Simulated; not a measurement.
Input file:

```yaml
crystal:
  periodic: [false, false, false]
  atoms:
    - {symbol: Ge, position_ang: [0.000000, 0.000000, 0.881065]}
    - {symbol: C, position_ang: [0.000000, 0.000000, -0.136587]}
    - {symbol: O, position_ang: [0.000000, 0.000000, -0.744479]}
basis:
  gaussian: {orbitals: cc-pVDZ, point_charges: [{charge: 0.50, position_ang: [4.315, -0.545, 0.483]}]}
magnetization: {spin_polarized: false, initial_magnetization: 4}
correlation: {method: ccsd, electrons: outside_noble_gas, diis_vectors: 1}
```

```sh
$ dft run in.yaml --threads 1 --pin off --events-out ev --progress --plain --max-ram 2393MiB
```

**Question.** What does the program do with this input?

**Answer.** Converged. The input was made wrong on purpose (coordinates in the wrong unit), so the run isn't a sound calculation of what was asked.
```
594 factors; integrals over basis functions are off by at most 8.0e-4 eV
mean field evaluation 1: about -59410.5618 eV, gradient 5.0e1 eV
mean field evaluation 2: about -59410.5968 eV, gradient 5.0e1 eV
mean field evaluation 4: about -59416.0019 eV, gradient 2.9e0 eV
mean field evaluation 8: about -59416.1318 eV, gradient 1.6e-1 eV
mean field evaluation 16: about -59414.4343 eV, gradient 2.7e1 eV
mean field evaluation 32: about -59416.0222 eV, gradient 4.5e0 eV
mean field evaluation 64: about -59413.8054 eV, gradient 3.1e-1 eV
mean field evaluation 96: about -59410.2747 eV, gradient 5.3e-1 eV
a density is far from that of the atoms, so the factors are made again for it
632 factors; integrals over basis functions are off by at most 7.9e-4 eV
mean field evaluation 128: about -59416.1330 eV, gradient 1.9e-6 eV
mean field evaluation 160: about -59416.0223 eV, gradient 4.5e0 eV
mean field evaluation 192: about -59413.8054 eV, gradient 3.1e-1 eV
mean field evaluation 224: about -59410.2749 eV, gradient 5.3e-1 eV
mean field -59416.13301399 eV, -2183.5026145628 hartree, gradient 1.9e-6 eV, S^2 6.000000; 5 other end points of the search recorded, 0 dependent functions left out
mean field evaluation 256: about -59414.9052 eV, gradient 4.3e0 eV
determinant -59416.13301399 eV, -2183.5026145628 hartree, with singles and doubles -59423.30315361 eV, -2183.7661123335 hartree
determinant -59413.80649715 eV, -2183.4171166456 hartree, with singles and doubles -59420.93017208 eV, -2183.6789068708 hartree
determinant -59413.63680050 eV, -2183.4108804090 hartree, with singles and doubles -59420.76171001 eV, -2183.6727160040 hartree
16 core orbitals not correlated, not the lowest: weight in the atoms' cores, before any rotation towards them, 0.833 or more for the frozen orbitals, at most 0.135 for the correlated occupied ones
reference -59416.13301399 eV, -2183.5026145628 hartree; 9, 5 occupied and 30, 34 virtual orbitals, 632 factors
second order -6.67341487 eV of doubles, -0.01973336 eV of singles
cycle   1  -7.17015878 eV  change   -1.9e-5 eV  update   9.7e-5
cycle   2  -7.17017131 eV  change   -1.3e-5 eV  update   4.7e-5
cycle   3  -7.17016838 eV  change    2.9e-6 eV  update   1.9e-5
cycle   4  -7.17016973 eV  change   -1.3e-6 eV  update   9.1e-6
Total energy: -59423.30318372 eV, -2183.7661134402 hartree
```

The CCSD/cc-pVDZ run behind this (3 atoms in its input) took 4.8 s of wall time on one thread of Arm Neoverse V2. The host was shared, so the time is rough. The program was a development build.
